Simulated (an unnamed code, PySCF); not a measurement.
Pair of molecules: H2O (SMILES O) (first 3 atoms) with H2O (SMILES O); geometry from B3LYP-D3(BJ)/def2-TZVP, rigid monomers moved along the line of their centres of mass till O1···H5 is 2.70 Å.
(charge 0, multiplicity 1):
```xyz
6

O     -0.092     0.246     0.605
H      0.778     0.273     0.192
H     -0.551    -0.498     0.199
O      0.352    -0.507     4.167
H      0.191    -0.231     3.251
H     -0.044     0.178     4.714
```

Monomers are frozen at their geometry in the pair; levels with a basis set take the counterpoise correction.

Correlated levels freeze the cores. CBS: X⁻³ extrapolation of the correlation energy, Hartree–Fock from the larger set.

Codes used: the unnamed code with Gaussian orbitals; PySCF for the dispersion terms. Each number belongs to the level named beside it.

PBE/def2-TZVPPD gives -2.85 kcal/mol for the interaction energy.

Q: Predict the shift from PBE, with its sign, for: PBE-D3(BJ)/def2-TZVPPD, r2SCAN/def2-TZVPPD, PBE0/def2-TZVPPD, wB97M-V/def2-TZVPPD, MP2/CBS(aug-cc-pVTZ, aug-cc-pVQZ), MP2/CBS(aug-cc-pVTZ, aug-cc-pVQZ) + ΔCCSD(T)/aug-cc-pVTZ.

A: PBE-D3(BJ)/def2-TZVPPD -0.23; r2SCAN/def2-TZVPPD 0.01; PBE0/def2-TZVPPD 0.04; wB97M-V/def2-TZVPPD -0.03; MP2/CBS(aug-cc-pVTZ, aug-cc-pVQZ) -0.04; MP2/CBS(aug-cc-pVTZ, aug-cc-pVQZ) + ΔCCSD(T)/aug-cc-pVTZ -0.06 kcal/mol. 2 of 6 lie above PBE; the widest gap is to PBE-D3(BJ)/def2-TZVPPD.
